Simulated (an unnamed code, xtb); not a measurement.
## Ligand exchange: SiH3(CH3) + H2S2 → SiH3(SH) + CH4S

Species: SiH3(CH3) (methylsilane), singlet; H2S2 `SS`, singlet; SiH3(SH), singlet; CH4S (methanethiol) `CS`, singlet. The partners trade CH3 for SH: Si–CH3 and S–SH bonds give way to Si–SH and S–CH3.

Shapes, held fixed at every level: PBE0-D4/def2-TZVP. Flexible molecules stand in one conformer, not always the lowest. Programs: unnamed code, xtb 6.7.1. The zero-point and thermal change to 298 K, harmonic and unscaled (PBE0-D4/def2-TZVP), is +2.3 kJ/mol.

```
               level                   kind  ΔH(298 K) (kJ/mol)  less CCSD(T)/CBS estimate core time (sum over the molecules)
            GFN2-xTB         semi-empirical               -42.2                       -0.5                                  –
r2SCAN-D4/def2-TZVPP               meta-GGA               -38.5                       +3.2                               16 s
 BHLYP-D4/def2-TZVPP          global hybrid               -40.8                       +0.9                               10 s
        MP2/def2-SVP    perturbation theory               -57.1                      -15.4                                  –
    CCSD(T)/def2-SVP  coupled cluster or CI               -53.4                      -11.7                              3.8 s
       CCSD/def2-SVP  coupled cluster or CI               -53.7                      -12.0                                  –
  CCSD(T)/def2-TZVPP  coupled cluster or CI               -44.1                       -2.4                               45 s
CCSD(T)/CBS estimate  coupled cluster or CI               -41.7                        0.0                               87 s
```

The highest level, CCSD(T)/CBS estimate, gives ΔH(298 K) = -41.7 kJ/mol; the levels span -57.1 to -38.5. The column of differences is taken from that level and isn't an error. No measured value is set beside it here. The CBS estimate extrapolates MP2 from def2-TZVPP and def2-QZVPP and adds CCSD(T) − MP2 in the triple-zeta set, cores frozen. Core time is wall time times threads, on shared x86 and Arm servers, and rough.

Run times: PBE0-D4/def2-TZVP vibrational analysis in the unnamed code (4 runs, 4 to 8 atoms), 7.5 to 28 s each on 2 to 4 threads. The times give a sense of scale. Some hosts were shared with other jobs. The unnamed code was a development build.
